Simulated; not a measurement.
**CClSi+: geometry optimisation**

Aim: relax CClSi+ at this level.

Computed with an electronic-structure code. Level: RKS CAM-B3LYP-D4/def2-TZVP.

## (1) The system as given

SMILES `[Si+]#CCl`, 3 atoms, charge 1, spin multiplicity 1.

Atoms are counted from 1 here; the program's logs count them from 0.

Bond lengths: Si1–C2 1.823 Å, C2–Cl3 1.589 Å. Angles: Si1–C2–Cl3 179.3°.

Coordinates:

```xyz
3
CClSi
Si    0.5490    1.5862    0.4763
C    -0.0304   -0.0680   -0.0238
Cl   -0.5186   -1.5182   -0.4525
```

## (2) Relaxation

The input, input.yaml:

```yaml
crystal:
  periodic: [false, false, false]
  atoms:
    - { symbol: Si, position_ang: [0.549024, 1.586233, 0.476259] }
    - { symbol: C, position_ang: [-0.030388, -0.067987, -0.023786] }
    - { symbol: Cl, position_ang: [-0.518625, -1.518246, -0.452473] }
total_charge: 1
basis:
  gaussian: { orbitals: def2-TZVP }
hamiltonian:
  xc: { name: CAM-B3LYP }
  dispersion: d4
output:
  forces: true
relax:
  f_tol: 0.003
  max_steps: 120
```

On the command line:

```console
dft run input.yaml --threads 1 --pin off --max-ram 2560MiB --backend cpu --events-out ev --progress --plain --runs-dir out
```

Log, cut to the lines that bear on the results:

```text
Warning: RAYON_NUM_THREADS=1 ignored (pool sized by the plan → 1); use --threads N
[...]
Functional definition: CAM-B3LYP
[...]
704 factors; their error is unknown
178 factors; integrals over basis functions are off by at most 1.9e-5 eV
[...]
mean field -21425.02662462 eV, -787.3552060500 hartree, gradient 3.9e-9 eV, S^2 0.000000; 3 other end points of the search recorded, 0 dependent functions left out
[...]
reference -21425.02672240 eV, -787.3552096434 hartree; 18, 18 occupied and 87, 87 virtual orbitals, 704 factors
relax step   1: F+E_penalty+E_count = -21425.08627208 eV  Δ(F+E_penalty+E_count) = +0.000e0 eV  max|allowed force component| = 9.480e-1 eV/Å  Δτ_max = 0.0000 Å  (635 SCF iters, accepted)
[...]
relax step   5: F+E_penalty+E_count = -21425.12570934 eV  Δ(F+E_penalty+E_count) = -9.211e-6 eV  max|allowed force component| = 7.300e-3 eV/Å  Δτ_max = 0.0004 Å  (138 SCF iters, accepted)
[...]
relax step   6: F+E_penalty+E_count = -21425.12573134 eV  Δ(F+E_penalty+E_count) = -2.201e-5 eV  max|allowed force component| = 2.226e-4 eV/Å  Δτ_max = 0.0033 Å  (270 SCF iters, accepted)
704 factors; their error is unknown
178 factors; integrals over basis functions are off by at most 1.9e-5 eV
[...]
mean field -21425.06545322 eV, -787.3566329747 hartree, gradient 2.5e-10 eV, S^2 0.000000; 4 other end points of the search recorded, 0 dependent functions left out
[...]
reference -21425.06554990 eV, -787.3566365279 hartree; 18, 18 occupied and 87, 87 virtual orbitals, 704 factors
Total energy: -21425.12582803 eV, -787.3588517083 hartree
Atom 0 at     0.533678     1.551037     0.464140 Å, force    -0.000135    -0.000011    -0.000074 eV/Å
Atom 1 at    -0.022263    -0.064399    -0.019333 Å, force     0.000208    -0.000212     0.000087 eV/Å
Atom 2 at    -0.511405    -1.486638    -0.444807 Å, force    -0.000073     0.000223    -0.000013 eV/Å
Dipole moment:     0.143093     0.415901     0.124429 e Å
```

Wall time 4 min (1 thread of Arm Neoverse V2, shared host); peak memory 0.25 GiB.

Energy and force along the way:

```tsv
step	energy from step 1 (eV)	largest force component (eV/Å)
1	0.0000	0.9480
2	-0.0296	0.5468
3	-0.0368	0.3146
4	-0.0394	0.0098
5	-0.0394	0.0073
6	-0.0395	0.0002
```

Bond lengths before and after, largest changes first:

```tsv
bond	before (Å)	after (Å)	change (Å)
Si1–C2	1.823	1.776	-0.047
C2–Cl3	1.589	1.563	-0.026
```

## (3) Outcome

| quantity | value |
| --- | --- |
| energy gained | 0.0395 eV |
| root mean square move | 0.031 Å |

Bond lengths: Si1–C2 1.776 Å, C2–Cl3 1.563 Å. Angles: Si1–C2–Cl3 180.0°. No frequencies were computed here.
